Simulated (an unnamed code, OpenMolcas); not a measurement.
**The same job for the unnamed code**

OpenMolcas 26.06 runs this on C3H4F2 (SMILES C/C(F)=C/F):

mol.input:
```
* C3H4F2 Kohn-Sham DFT
>>> EXPORT MOLCAS_PRINT=2

&GATEWAY
  BASLIB=$CurrDir
  COORD
  9
  angstrom
  C        0.766000      -0.538500       0.678800
  C        0.118800       0.302000      -0.350000
  F        0.973700       0.962100      -1.142100
  C       -1.184900       0.440400      -0.533100
  F       -1.690600       1.221500      -1.488200
  H        1.405700      -1.291600       0.210700
  H        1.392600       0.072900       1.333800
  H        0.016700      -1.045800       1.286400
  H       -1.924000      -0.065400       0.072700
  BASIS=def2-SVP
  GROUP=NoSym

&SEWARD
  GRIDINPUT
  Grid=UltraFine
  End of Grid

&SCF
  KSDFT=2
  1.0 MGGA_X_R2SCAN
  1.0 MGGA_C_R2SCAN
  THRESHOLDS=1e-10 1e-07 1e-07 1e-05
  PRORBITALS=1 1

&ALASKA
```

```bash
$ export MOLCAS_MEM=1860
$ pymolcas mol.input > mol.log
```

(Basis files named in the input come from the Basis Set Exchange and aren't shown.)

The coordinates come from a PBE0-D4/def2-TZVP relaxation.

It gives a total energy of -315.973964 Eh.

**Question.** Translate the job to the unnamed code as an input file of the program's own, asking for the energy.

**Answer.** For example:

in.yaml:
```yaml
crystal:
  periodic: [false, false, false]
  atoms:
    - symbol: C
      position_ang: [0.766000, -0.538500, 0.678800]
    - symbol: C
      position_ang: [0.118800, 0.302000, -0.350000]
    - symbol: F
      position_ang: [0.973700, 0.962100, -1.142100]
    - symbol: C
      position_ang: [-1.184900, 0.440400, -0.533100]
    - symbol: F
      position_ang: [-1.690600, 1.221500, -1.488200]
    - symbol: H
      position_ang: [1.405700, -1.291600, 0.210700]
    - symbol: H
      position_ang: [1.392600, 0.072900, 1.333800]
    - symbol: H
      position_ang: [0.016700, -1.045800, 1.286400]
    - symbol: H
      position_ang: [-1.924000, -0.065400, 0.072700]
basis:
  gaussian: {orbitals: def2-SVP}
hamiltonian: {xc: {name: r2SCAN}}
output: {orbitals: {seedname: orbitals}}
accuracy: high
```

```bash
$ dft run in.yaml --threads 1 --pin off --max-ram 3480MiB --events-out events.jsonl --progress --plain --runs-dir runs
```

Its energy is -315.973970 Eh, 0.006 mEh from the first.

Wall times with 9 atoms in the input: unnamed code, 4.8 s on one thread of AMD EPYC 9R45 (Zen 5). The hosts were shared with other jobs. The unnamed code was a development build.
